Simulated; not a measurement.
Someone proposes this structure and relaxes it. Acetylene, multiplicity 3; pre-relaxed with r2SCANh/def2-TZVP. The geometry shown is the pre-relaxed one.

```xyz
4

C     -0.5043    -0.1052    -0.4166
C      0.5043     0.1052     0.4166
H     -1.5111     0.2917    -0.4523
H      1.5111    -0.2917     0.4522
```
Charge 0, spin multiplicity 3.

The numbers are results of frozen-core CCSD(T)/def2-TZVP, unrestricted, not measurements.

The run did not converge; its last values are not results. Cause: geometry relaxation stalled after 57 steps at max|allowed force component| = 2.05e-1 eV/Å: a line search along the steepest descent rejected every trial down to a displacement of 3.8e-6 Å, where the energy changed by +2.88e-6 eV against the -2.30e-6 eV the forces predict. The energy disagrees with the forces at that scale, which further steps cannot mend.

It made 57 energy evaluations.
